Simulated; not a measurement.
**Nudged elastic band run: BClH₄O**

The input (input.yaml):

```yaml
crystal:
  periodic: [false, false, false]
  atoms:
    - { symbol: B, position_ang: [0.022679, -0.012662, 0.126025] }
    - { symbol: H, position_ang: [0.155814, 0.643931, 1.132205] }
    - { symbol: H, position_ang: [0.925685, -0.043913, -0.676997] }
    - { symbol: Cl, position_ang: [-1.64967, 0.153534, -0.648567] }
    - { symbol: O, position_ang: [-0.00081, -1.576311, 0.710307] }
    - { symbol: H, position_ang: [-0.213455, -2.147819, -0.048889] }
    - { symbol: H, position_ang: [-0.778145, -1.638661, 1.293419] }
basis:
  gaussian: { orbitals: def2-SVP }
hamiltonian:
  xc: r2scan
neb:
  order_check: false
  images: 7
  f_tol: 0.05
  max_iterations: 60
  final_atoms:
    - { symbol: B, position_ang: [0.13227029, -0.57360422, -0.64985283] }
    - { symbol: H, position_ang: [-0.73392299, 0.18758013, 2.28404597] }
    - { symbol: H, position_ang: [1.12133682, 0.10215188, -0.72089684] }
    - { symbol: Cl, position_ang: [-1.45787233, 0.16637536, -0.94014672] }
    - { symbol: O, position_ang: [0.24118621, -1.87835842, -0.35891778] }
    - { symbol: H, position_ang: [-0.6101966, -2.33787293, -0.32098418] }
    - { symbol: H, position_ang: [-0.23070339, -0.28817281, 2.59425538] }
  initial_path:
    images:
      - { positions_ang: [[0.022679, -0.012662, 0.126025], [0.155814, 0.643931, 1.132205], [0.925685, -0.043913, -0.676997], [-1.64967, 0.153534, -0.648567], [-0.00081, -1.576311, 0.710307], [-0.213455, -2.147819, -0.048889], [-0.778145, -1.638661, 1.293419]] }
      - { positions_ang: [[0.00901454, -0.00733927, 0.09379987], [0.1066158, 0.4873868, 1.23342154], [0.94443165, -0.01866814, -0.65578475], [-1.64606997, 0.09562381, -0.72186623], [-0.04381372, -1.5834946, 0.66900079], [-0.29596949, -2.15630829, -0.08581486], [-0.61211081, -1.43910133, 1.35474664]] }
      - { positions_ang: [[-0.00464992, -0.00201653, 0.06157474], [0.05741761, 0.33084261, 1.33463807], [0.96317831, 0.00657673, -0.63457251], [-1.64246994, 0.03771362, -0.79516545], [-0.08681744, -1.59067819, 0.62769459], [-0.37848399, -2.16479757, -0.12274071], [-0.44607662, -1.23954165, 1.41607427]] }
      - { positions_ang: [[-0.01831438, 0.0033062, 0.02934961], [0.00821941, 0.17429841, 1.43585461], [0.98192496, 0.03182159, -0.61336026], [-1.63886992, -0.02019656, -0.86846468], [-0.12982116, -1.59786179, 0.58638838], [-0.46099848, -2.17328686, -0.15966657], [-0.28004244, -1.03998198, 1.47740191]] }
      - { positions_ang: [[-0.03197885, 0.00862893, -0.00287552], [-0.04097879, 0.01775421, 1.53707115], [1.00067162, 0.05706645, -0.59214802], [-1.63526989, -0.07810675, -0.9417639], [-0.17282487, -1.60504539, 0.54508218], [-0.54351298, -2.18177615, -0.19659243], [-0.11400825, -0.84042231, 1.53872954]] }
      - { positions_ang: [[0.00908344, -0.13692936, -0.16461985], [-0.21421484, 0.06021069, 1.72381485], [1.03083792, 0.06833781, -0.62433522], [-1.5909205, -0.01698622, -0.94135961], [-0.0693221, -1.67337365, 0.31908219], [-0.56018388, -2.22080034, -0.22769037], [-0.14318203, -0.70235993, 1.802611]] }
      - { positions_ang: [[0.05014572, -0.28248764, -0.32636418], [-0.38745089, 0.10266717, 1.91055856], [1.06100422, 0.07960917, -0.65652243], [-1.54657111, 0.0441343, -0.94095531], [0.03418067, -1.74170191, 0.0930822], [-0.57685479, -2.25982454, -0.25878831], [-0.17235582, -0.56429756, 2.06649246]] }
      - { positions_ang: [[0.09120801, -0.42804593, -0.4881085], [-0.56068694, 0.14512365, 2.09730227], [1.09117052, 0.09088053, -0.68870964], [-1.50222172, 0.10525483, -0.94055101], [0.13768344, -1.81003016, -0.13291779], [-0.5935257, -2.29884873, -0.28988624], [-0.2015296, -0.42623518, 2.33037392]] }
      - { positions_ang: [[0.13227029, -0.57360422, -0.64985283], [-0.73392299, 0.18758013, 2.28404597], [1.12133682, 0.10215188, -0.72089684], [-1.45787233, 0.16637536, -0.94014672], [0.24118621, -1.87835842, -0.35891778], [-0.6101966, -2.33787293, -0.32098418], [-0.23070339, -0.28817281, 2.59425538]] }
```

Run as:

```bash
$ dft run input.yaml --threads 1 --pin off --max-ram 2048MiB --backend cpu --events-out ev --progress --plain --runs-dir out
```

Output, in part (warnings, iteration lines, the closing report on the highest movable image, with atoms numbered from 0):

```
NEB end point (image 0): max|allowed force component| = 8.723e-3 eV/Å (the criterion of neb.relax_end_points is 1.000e-2)
NEB end point (image 8): max|allowed force component| = 1.246e-2 eV/Å (the criterion of neb.relax_end_points is 1.000e-2)
NEB iter   1: max|band force component| = 7.236e0 eV/Å  barrier→ = 3.0137 eV  barrier← = 3.7744 eV  Δτ_max = 0.1979 Å  (229 SCF iters)
NEB iter   2: max|band force component| = 4.269e0 eV/Å  barrier→ = 1.6912 eV  barrier← = 2.4519 eV  Δτ_max = 0.1964 Å  (230 SCF iters)
NEB iter   3: max|band force component| = 2.644e0 eV/Å  barrier→ = 1.0460 eV  barrier← = 1.8067 eV  Δτ_max = 0.2000 Å  (212 SCF iters)
NEB iter   4: max|band force component| = 3.921e0 eV/Å  barrier→ = 1.4421 eV  barrier← = 2.2027 eV  Δτ_max = 0.0993 Å  (202 SCF iters)
NEB iter   5: max|band force component| = 1.356e0 eV/Å  barrier→ = 1.2015 eV  barrier← = 1.9621 eV  Δτ_max = 0.0884 Å  (197 SCF iters)
NEB iter   6: max|band force component| = 7.949e-1 eV/Å  barrier→ = 1.0742 eV  barrier← = 1.8349 eV  Δτ_max = 0.1339 Å  (196 SCF iters)
NEB iter   7: max|band force component| = 7.860e-1 eV/Å  barrier→ = 0.9506 eV  barrier← = 1.7112 eV  Δτ_max = 0.2000 Å  (194 SCF iters)
NEB iter   8: max|band force component| = 5.070e-1 eV/Å  barrier→ = 0.7055 eV  barrier← = 1.4662 eV  Δτ_max = 0.0901 Å  (206 SCF iters)
NEB iter   9: max|band force component| = 6.653e-1 eV/Å  barrier→ = 0.6945 eV  barrier← = 1.4552 eV  Δτ_max = 0.0458 Å  (195 SCF iters)
NEB iter  10: max|band force component| = 1.576e0 eV/Å  barrier→ = 0.7423 eV  barrier← = 1.5029 eV  CI = image 4  Δτ_max = 0.0890 Å  (192 SCF iters)
NEB iter  11: max|band force component| = 1.404e0 eV/Å  barrier→ = 0.8555 eV  barrier← = 1.6161 eV  CI = image 4  Δτ_max = 0.1898 Å  (193 SCF iters)
NEB iter  12: max|band force component| = 3.961e0 eV/Å  barrier→ = 1.2719 eV  barrier← = 2.0325 eV  CI = image 4  Δτ_max = 0.0903 Å  (197 SCF iters)
NEB iter  13: max|band force component| = 9.853e-1 eV/Å  barrier→ = 0.9680 eV  barrier← = 1.7286 eV  CI = image 4  Δτ_max = 0.1049 Å  (196 SCF iters)
NEB iter  14: max|band force component| = 3.762e-1 eV/Å  barrier→ = 0.9992 eV  barrier← = 1.7598 eV  CI = image 4  Δτ_max = 0.1561 Å  (186 SCF iters)
NEB iter  15: max|band force component| = 2.158e-1 eV/Å  barrier→ = 0.9938 eV  barrier← = 1.7544 eV  CI = image 4  Δτ_max = 0.0709 Å  (190 SCF iters)
NEB iter  16: max|band force component| = 2.241e-1 eV/Å  barrier→ = 0.9923 eV  barrier← = 1.7529 eV  CI = image 4  Δτ_max = 0.0358 Å  (193 SCF iters)
NEB iter  17: max|band force component| = 1.632e-1 eV/Å  barrier→ = 0.9922 eV  barrier← = 1.7528 eV  CI = image 4  Δτ_max = 0.0719 Å  (180 SCF iters)
NEB iter  18: max|band force component| = 1.973e-1 eV/Å  barrier→ = 0.9921 eV  barrier← = 1.7528 eV  CI = image 4  Δτ_max = 0.0358 Å  (166 SCF iters)
NEB iter  19: max|band force component| = 1.052e-1 eV/Å  barrier→ = 0.9921 eV  barrier← = 1.7528 eV  CI = image 4  Δτ_max = 0.0447 Å  (157 SCF iters)
NEB iter  20: max|band force component| = 3.327e-2 eV/Å  barrier→ = 0.9921 eV  barrier← = 1.7528 eV  CI = image 4  Δτ_max = 0.0000 Å  (338 SCF iters)
Total energy: -15302.70252686 eV, -562.3639453179 hartree
Atom 0 at    -0.041044    -0.249501     0.016799 Å, force     0.001195     0.000117     0.000658 eV/Å
Atom 1 at    -0.192836     0.115259     1.318085 Å, force    -0.000203    -0.000082    -0.000277 eV/Å
Atom 2 at     0.975351     0.262108    -0.368186 Å, force    -0.000059    -0.000184    -0.000029 eV/Å
Atom 3 at    -1.577918     0.124753    -0.849751 Å, force    -0.000576     0.000226    -0.000289 eV/Å
Atom 4 at     0.122976    -1.764909     0.333766 Å, force    -0.000465     0.000511    -0.000809 eV/Å
Atom 5 at    -0.733522    -2.193901     0.175730 Å, force     0.000273    -0.000582     0.000528 eV/Å
Atom 6 at    -0.090909    -0.915711     1.261059 Å, force    -0.000164    -0.000006     0.000218 eV/Å
Dipole moment:    -0.100114    -0.302452     0.345986 e Å
```

The run converged. The profile has 2 maxima (images 2, 4) with wells between them (image 3): this band takes more than one step, which may be the mechanism or a detour left from its start path. A vibrational analysis at the climbing image gives one clearly imaginary mode, 1290i cm⁻¹: a first-order saddle point. The orbitals stay closed-shell, which can raise the energy where a bond breaks towards radicals; this wasn't checked here.

Final band (atoms are numbered from 1 in the order of the input):

```
image  path coordinate (Å)  energy (eV)  B1–H2 (Å)  O5–H7 (Å)  H2–H7 (Å)
    0                 0.00         0.00       1.21       0.97       2.47
    1                 0.95         0.03       1.21       0.97       2.29
    2                 1.91         0.08       1.22       0.97       2.47
    3                 2.87         0.04       1.21       0.97       2.15
    4                 3.82         0.99       1.36       1.28       1.04
    5                 4.41        -0.06       1.84       1.86       0.78
    6                 5.00        -0.62       2.38       2.35       0.76
    7                 5.59        -0.75       2.86       2.81       0.76
    8                 6.19        -0.76       3.15       3.39       0.76
```

The run took 10 min on 1 thread of Arm Neoverse N1 (shared host), peak memory 0.11 GiB.
